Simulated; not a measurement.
Gas-phase electronic energies from the program, PBE0-D4/def2-TZVP geometries. CBS: MP2 limit from def2 TZ/QZ plus the TZ coupled-cluster correction, frozen cores. Functionals use def2-TZVPP. B3LYP here is the variant with VWN-RPA as its local correlation; programs differ in this. One conformer a species, not always the lowest.

`CC(C)C(N)=O` + CH₃NH₂ → `CNC(N)=O` + `CCC`  (substitution at a C–C bond)

```
             level  ΔE (kJ/mol)
          B3LYP-D4        -37.8
            B2PLYP        -37.9
               PBE        -40.7
             B3LYP        -42.6
    MP2/def2-TZVPP        -30.5
SCS-MP2/def2-TZVPP        -31.4
   CCSD/def2-TZVPP        -32.8
    CCSD/CBS(def2)        -31.9
```

(1) What does CCSD(T)/CBS give? (Best estimate.)

Largest T1 diagnostic among the species: 0.013.

Results:

(1) Computed: -29.8 kJ/mol. The listed levels differ from it by -8.0, -8.1, -10.9, -12.8, -0.7, -1.6, -3.0, -2.1 kJ/mol.

The D4 term adds +4.8 kJ/mol with B3LYP and +2.9 kJ/mol with PBE0; it sums over pairs of atoms, weighted by their polarisabilities, and B3LYP, whose exchange is more repulsive, gets the larger term. In def2-TZVPP, CCSD(T) changes the Hartree–Fock value by +16.0 kJ/mol (the triples alone add +2.1 kJ/mol) and MP2 changes it by +16.2 kJ/mol.

CCSD(T)/CBS has its own doubt, a few kJ/mol and more with outer-core shells, so smaller differences from it don't rank the levels.

Wall-clock times of runs on species here (7 to 15 atoms): PBE0-D4/def2-TZVPP single point (4 runs), 1.1 to 2.3 s each on 2 to 4 threads, plus one NVIDIA H100 GPU for one of the runs; PBE0-D4/def2-TZVP vibrational analysis (3 runs), 25 s to 1.7 min each on 2 threads, plus one NVIDIA H100 GPU for one of the runs. They ran on AMD EPYC 7R13 or Arm Neoverse V1 (where recorded). Some hosts and some GPUs were shared, and the program was a development build.
